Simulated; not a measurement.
Abstraction of H: C4H10 + CH4N → C4H9 + CH5N

Species: C4H10 (butane) `CCCC`, singlet; CH4N `[CH2]N`, doublet; C4H9 (2-butyl radical) `C[CH]CC`, doublet; CH5N (methylamine) `CN`, singlet. A radical takes H: the energy is the difference in strength between two C–H bonds in different surroundings.

Shapes, held fixed at every level: PBE0-D4/def2-TZVP. Flexible molecules stand in one conformer, not always the lowest. Programs: an electronic-structure code. The zero-point and thermal change to 298 K, harmonic and unscaled (PBE0-D4/def2-TZVP), is -2.1 kJ/mol.

```csv
level,kind,ΔH(298 K) (kJ/mol),less CCSD(T)/CBS estimate,core time (sum over the molecules)
HF/def2-SVP,Hartree–Fock,+13.3,-11.2,–
r2SCAN-D4/def2-TZVPP,meta-GGA,+20.8,-3.7,48 s
PBE0-D4/def2-TZVPP,global hybrid,+23.0,-1.5,32 s
wB97M-V/def2-TZVPP,range-separated hybrid,+26.1,+1.6,1.7 min
wB97X-V/def2-TZVPP,range-separated hybrid,+26.1,+1.6,84 s
CCSD/def2-SVP,coupled cluster or CI,+23.8,-0.7,–
CCSD(T)/def2-TZVPP,coupled cluster or CI,+24.3,-0.2,1.6 h
CCSD(T)/CBS estimate,coupled cluster or CI,+24.5,0.0,1.7 h
```

The highest level, CCSD(T)/CBS estimate, gives ΔH(298 K) = +24.5 kJ/mol; the levels span +13.3 to +26.1. The column of differences is taken from that level and isn't an error. No measured value is set beside it here. Open shells run unrestricted unless RO is named. The CBS estimate extrapolates MP2 from def2-TZVPP and def2-QZVPP and adds CCSD(T) − MP2 in the triple-zeta set, cores frozen. Core time is wall time times threads, on shared x86 and Arm servers, and rough.

Timing: 28 of the runs behind this (inputs of 6 to 14 atoms) needed 0.6 s to 24 min of wall time each (median 6.8 s), on 2 to 4 threads of Arm Neoverse V1 (where recorded), plus one NVIDIA H100 GPU for one of the runs. Some hosts and some GPUs were shared, so the times are rough. The program was a development build.
